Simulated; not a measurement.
in.yaml

```yaml
crystal:
  periodic: [false, false, false]
  atoms:
    - {symbol: B, position_ang: [0.000000, 0.000000, 0.000000]}
    - {symbol: F, position_ang: [0.000000, 0.000000, 1.308000]}
basis:
  gaussian: {orbitals: def2-mTZVP}
total_charge: 1
correlation: {method: fic_mrcisd_q, electrons: outside_noble_gas, active_space: {window: {electrons: 3, orbitals: 3}}}
magnetization: {spin_polarized: true, initial_magnetization: 1}
```

```sh
$ dft run in.yaml --threads 1 --pin off --events-out ev --progress --plain --max-ram 2393MiB
```

Q: One thing in this input was set wrong on purpose, beside settings that are merely unusual. What is the gravest fault, and what does the program do?

A: Active space on unrestricted orbitals. How the run ends: refused.
```
Error: invalid value for `correlation.active_space`: it starts from restricted Hartree–Fock orbitals; set hamiltonian.xc: hf without magnetization.spin_polarized
```

The run behind this (2 atoms in its input) lasted 0.03 s of wall time on one thread of Intel Xeon 6975P-C. The host was shared, so the time is rough. The program was a development build.
